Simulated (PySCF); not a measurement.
**Computed properties of hydrogen fluoride (FH), SMILES F**

hydrogen fluoride (FH), SMILES F. Geometry optimised at B3LYP-D3(BJ)/def2-TZVPD. Other conformers were not sampled. All values are computed for the isolated molecule unless a solvent is named; none is compared with measurement here.

**Structure.** The optimised structure has C∞v symmetry. All 1 harmonic modes at B3LYP-D3(BJ)/def2-TZVPD (PySCF) are real, so it is a minimum.

**Vibrations.** The strongest infrared lines (harmonic, unscaled, degenerate partners summed) lie at 4068 cm⁻¹ (110 km/mol, H 95 %). The softest mode is at 4068 cm⁻¹ and the zero-point energy is 5.8 kcal/mol.

**Electronic structure.** CAM-B3LYP/def2-TZVPD (PySCF) places the frontier levels at -13.48 and 0.85 eV, a gap of 14.33 eV, and gives a dipole moment of 1.84 D and a mean polarisability of 5.7 bohr³. PBE/def2-TZVPD (PySCF) at the same geometry gives -9.63 and -0.57 eV, so its gap is 5.27 eV narrower. An orbital gap is neither the optical nor the fundamental gap.

**Excitations.** TDA-PBE0/def2-TZVPD (PySCF) has S1 at 10.07 eV (123 nm, f = 0.062, bright); the most intense of the 10 singlets computed lies at 14.71 eV (f = 0.09). Strengths of degenerate partners are summed. T1 (TDA) is at 9.53 eV, 0.54 eV under S1. No vertical singlet excitation falls in the visible range (under 3.1 eV).

**NMR.** GIAO shifts at KT2/pcSseg-2 (PySCF) (non-relativistic, atoms alike by connectivity averaged): ¹H at 1.9 ppm against TMS; ¹⁹F at -279.1 ppm against CFCl3.
